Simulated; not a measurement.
# A barrier at the coupled-cluster level

Start structure (CH9NSi, singlet), relaxed at PBE0-D4/def2-TZVP:

```
12
angstrom
Si -1.1969 -0.3396 0.6597
H -1.0154 -1.5195 -0.2295
H -2.2908 -0.6750 1.6169
H -1.6735 0.8026 -0.1674
C 0.3724 0.0810 1.5782
H 0.8380 -0.6488 -2.2713
N 0.9326 0.2896 -1.9029
H 0.2215 0.9404 2.2353
H 0.7036 -0.7609 2.1903
H 1.1504 0.3204 0.8514
H 1.7902 0.6748 -2.2789
H 0.1680 0.8349 -2.2817
```

The step: CH₆Si ([CH3][SiH3]) + NH₃ → CH₇NSi ([CH3][SiH2][NH2]) + H₂; bonds formed: Si1–N7, H2–H6; bonds broken: Si1–H2, H6–N7. Basis: def2-TZVPP and def2-QZVPP; cores frozen in the correlated methods. Extrapolation: Hartree–Fock as exp(−7.88 √X), correlation as X^−2.97. Energies below are by CCSD(T) at an estimated basis limit (MP2 extrapolated from triple and quadruple zeta, plus CCSD(T) − MP2 in triple zeta).

Question: What are the electronic barrier and the energy of the step, from the start structure to the end structure? (Judge from chemistry; the value comes from the calculation.)

Answer: By the calculation: Barrier 194.9 kJ/mol; step energy -19.8 kJ/mol (downhill); reverse barrier, their difference, 214.7 kJ/mol. Barrier and step energy count from the start structure, the reverse barrier from the end structure.

The saddle point: One imaginary mode of 1286i cm⁻¹.
```tsv
pair	start (Å)	saddle (Å)	end (Å)
Si1–N7	3.39	1.89	1.73
H2–H6	2.89	1.18	0.75
Si1–H2	1.49	1.90	4.18
H6–N7	1.01	1.19	2.71
```

Zero-point energy (harmonic, PBE0-D4): ZPE is 253.9 kJ/mol at the start and 245.9 kJ/mol at the saddle, so the barrier goes from 194.9 to 187.0 kJ/mol.

T1 diagnostic: at most 0.011.

Labels in which every atom is bracketed show which atoms are joined, not bond orders.

For scale, one of the runs: CCSD(T)/def2-TZVPP, 230 basis functions, launched by `dft run in.yaml --threads 4 --pin off --events-out ev --progress --plain --max-ram 9574MiB`. Hardware: 4 CPU threads of an Arm Neoverse V1, shared host. Wall time 58 s; peak host memory 3.9 GiB.
